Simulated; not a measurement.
Input (PBE0/def2-QZVPP):
A basis named .json is the Basis Set Exchange file of that set.

Input:
```yaml
crystal:
  periodic: [false, false, false]
  atoms:
    - {symbol: C, position_ang: [0.01909113, 0.15267994, -1.32752912]}
    - {symbol: Cl, position_ang: [-0.01118660, 0.00667210, 0.64763898]}
    - {symbol: H, position_ang: [0.90111306, -0.49482969, -1.50763755]}
    - {symbol: H, position_ang: [-0.82548774, -0.53467571, -1.53705043]}
basis:
  gaussian:
    orbitals: def2-QZVPP.json
hamiltonian:
  xc: {name: PBE0}
total_charge: -1
```

End of the output:

```
integrals: 0.06 GiB planned
665 factors; their error is unknown
mean field: 0.66 GiB planned
mean field evaluation 1: about -13583.3510 eV, gradient 3.6e1 eV
mean field evaluation 2: about -13579.8272 eV, gradient 5.0e1 eV
mean field evaluation 4: about -13586.6566 eV, gradient 2.8e0 eV
mean field evaluation 8: about -13586.6883 eV, gradient 3.3e-2 eV
mean field evaluation 16: about -13586.6883 eV, gradient 3.5e-5 eV
mean field -13586.68829344 eV, -499.3015853957 hartree, gradient 3.5e-5 eV, S^2 0.000000; 0 other end points of the search recorded, 0 dependent functions left out
reference -13586.68831717 eV, -499.3015862678 hartree; 13, 13 occupied and 174, 174 virtual orbitals, 665 factors
Total energy: -13586.68831717 eV, -499.3015862678 hartree
```
